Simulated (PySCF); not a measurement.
Match the calculated data to a structure.

All candidates are C3H4F2.

| technique | computed result |
| --- | --- |
| NMR, other nuclei | isotropic shieldings of nuclei other than C and H, by class: 355 (1 F), 389 (1 F) ppm [GIAO HF/pcSseg-2] |
| XPS | C1s 291.7, C1s 292.8, C1s 293.2, F1s 693.2, F1s 693.2 eV [ΔSCF SCAN, pcX-2 on the ionised atom, pcseg-1 elsewhere, spin-free X2C] |
| Dipole | 2.86 D [CAM-B3LYP/def2-SVPD] |
| Rotational structure | rotational constants A, B, C: 9.896, 3.747, 2.765 GHz [PBE0-D3(BJ)/def2-SVP] |
| UV, strongest line | among the 10 lowest singlet transitions: S3 at 7.51 eV (165 nm, f = 0.415) [TDDFT CAM-B3LYP/def2-SVPD] |
| Triplet | lowest triplet excitation (Tamm–Dancoff): 4.35 eV [TDA CAM-B3LYP/def2-SVPD] |
| Valence photoelectron | vertical ionisation energy: 9.76 eV [ΔSCF CAM-B3LYP/def2-SVPD] |
| 13C NMR | chemical shifts (computed TMS as zero) by class: 153.5 (1 C), 137.7 (1 C), 14.2 (1 C) ppm [GIAO HF/pcSseg-2] |

The electronic properties come from PySCF, for the isolated species, density fitting. Levels stand in brackets. Isolated species at its PBE0-D3(BJ)/def2-SVP geometry, gas phase. NMR classes are plain means over equivalent atoms (diastereotopic ones count apart unless rotation or inversion swaps them), as if these changed places fast.

Question: Which candidate is it?
A. `C/C(F)=C\F`
B. `F[C@@H]1C[C@@H]1F`
C. `C/C(F)=C/F`

Answer: C. It is `C/C(F)=C/F`. Numbering: `[CH3:1]/[C:2]([F:3])=[CH:4]/[F:5]`. Its formula, C3H4F2, gives 1 degree of unsaturation: 0 rings and 1 π bond in the structure found. 3 carbons fall into 3 classes; from least to most shielded: vinylic C–F carbon [C2] (153.5 ppm), vinylic C–F carbon [C4] (137.7 ppm), allylic carbon [C1] (14.2 ppm). The other shieldings belong to: 355 ppm, vinyl fluorine [F3]; 389 ppm, vinyl fluorine [F5]. The core levels belong to: C1s 291.7 eV, allylic carbon [C1]; C1s 292.8 eV, vinylic C–F carbon [C4]; C1s 293.2 eV, vinylic C–F carbon [C2]; F1s 693.2 eV, vinyl fluorine [F5]; F1s 693.2 eV, vinyl fluorine [F3]. The first electron is taken from the HOMO, whose largest Löwdin shares are 0.32 on a vinylic C–F carbon, 0.30 on a vinylic C–F carbon, 0.14 on a vinyl fluorine and 0.11 on a vinyl fluorine. The optimised geometry has point group Cs and is an asymmetric top.

The others, at the same levels:
- `C/C(F)=C\F` fails: its computed 13C shifts are 162.1 (1 C), 146.1 (1 C), 12.7 (1 C) ppm, rotational constant A is 9.051 GHz (against 9.896 GHz) and dipole moment is 0.69 D (against 2.86 D).
- `F[C@@H]1C[C@@H]1F` fails: it has 2 carbon classes against 3; its computed 13C shifts are 60.4 (2 C), 9.7 (1 C) ppm, core binding energies are C1s 291.4, C1s 293.5 (×2), F1s 693.0 (×2) eV and vertical ionisation energy is 10.97 eV (against 9.76 eV).

Time and hardware: 10 timed runs behind this (inputs of 9 atoms) needed 7.3 to 27 s of wall time each (median 18 s), on one thread (processor not recorded). Among them: HF/pcSseg-2 NMR shielding (3 runs), 7.3 to 11 s each; PBE0-D3(BJ)/def2-SVP geometry optimisation (2 runs), 16 to 25 s each; TDDFT CAM-B3LYP/def2-SVPD (3 runs), 19 to 27 s each. Each time covers all that its run computed.
